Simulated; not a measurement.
The input, for the program:

```yaml
crystal:
  periodic: [false, false, false]
  atoms:
    - {symbol: B, position_ang: [0.084376, 0.005225, 1.160457]}
    - {symbol: O, position_ang: [-0.080498, 0.013599, -0.100021]}
    - {symbol: H, position_ang: [-0.003878, -0.018825, -1.060436]}
basis:
  gaussian: {orbitals: 6-31G}
magnetization: {spin_polarized: false}
correlation: {method: ccsdt_q, electrons: outside_noble_gas}
output: {forces: true}
```

```sh
$ dft run in.yaml --threads 1 --pin off --events-out ev --progress --plain --max-ram 2393MiB
```

Problem. Roughly how long does this take on 1 thread of Arm Neoverse V1, shared host, and how much host memory?

Solution. 4 s wall and 0.13 GiB.

```
389 factors; integrals over basis functions are off by at most 1.2e-7 eV
mean field evaluation 1: about -2721.3341 eV, gradient 2.6e1 eV
mean field evaluation 2: about -2721.3360 eV, gradient 2.6e1 eV
mean field evaluation 4: about -2722.5780 eV, gradient 1.5e0 eV
mean field evaluation 8: about -2722.5887 eV, gradient 4.6e-4 eV
mean field evaluation 16: about -2722.5883 eV, gradient 2.6e-1 eV
mean field -2722.58872633 eV, -100.0532902556 hartree, gradient 2.5e-6 eV, S^2 0.000000; 0 other end points of the search recorded, 0 dependent functions left out
2 core orbitals not correlated: weight in the atoms' cores, before any rotation towards them, 1.000 or more for the frozen orbitals, at most 0.000 for the correlated occupied ones
reference -2722.58872633 eV, -100.0532902556 hartree; 5, 5 occupied and 13, 13 virtual orbitals, 389 factors
second order -4.44660722 eV of doubles, -0.00000000 eV of singles
cycle   1  -4.52833354 eV  change   -8.2e-2 eV  update   9.0e-2
cycle   2  -4.80683775 eV  change   -2.8e-1 eV  update   4.5e-2
cycle   3  -4.98458040 eV  change   -1.8e-1 eV  update   2.4e-2
cycle   4  -4.97569870 eV  change    8.9e-3 eV  update   4.9e-3
cycle   5  -4.97333315 eV  change    2.4e-3 eV  update   2.3e-3
cycle   6  -4.97517716 eV  change   -1.8e-3 eV  update   9.7e-4
cycle   7  -4.97466800 eV  change    5.1e-4 eV  update   4.1e-4
cycle   8  -4.97463607 eV  change    3.2e-5 eV  update   1.4e-4
cycle   9  -4.97476916 eV  change   -1.3e-4 eV  update   5.5e-5
cycle  10  -4.97477996 eV  change   -1.1e-5 eV  update   1.6e-5
cycle  11  -4.97478036 eV  change   -4.0e-7 eV  update   5.3e-6
cycle  12  -4.97478040 eV  change   -3.4e-8 eV  update   1.8e-6
cycle  13  -4.97477900 eV  change    1.4e-6 eV  update   5.3e-7
cycle  14  -4.97477934 eV  change   -3.4e-7 eV  update   2.3e-7
perturbative correction -0.01748071 eV, -0.0006424042 hartree
the calculation of the forces begins
Total energy: -2727.58098638 eV, -100.2367524285 hartree
Atom 0 at     0.084376     0.005225     1.160457 Å, force     0.387083    -0.022032     2.830753 eV/Å
Atom 1 at    -0.080498     0.013599    -0.100021 Å, force    -0.396277     0.020819    -2.992104 eV/Å
Atom 2 at    -0.003878    -0.018825    -1.060436 Å, force     0.009194     0.001213     0.161351 eV/Å
Dipole moment:     0.018809    -0.017603    -0.758356 e Å
```

Forces (eV/Å):
```
B    0.387 -0.022  2.831
O   -0.396  0.021 -2.992
H    0.009  0.001  0.161
```
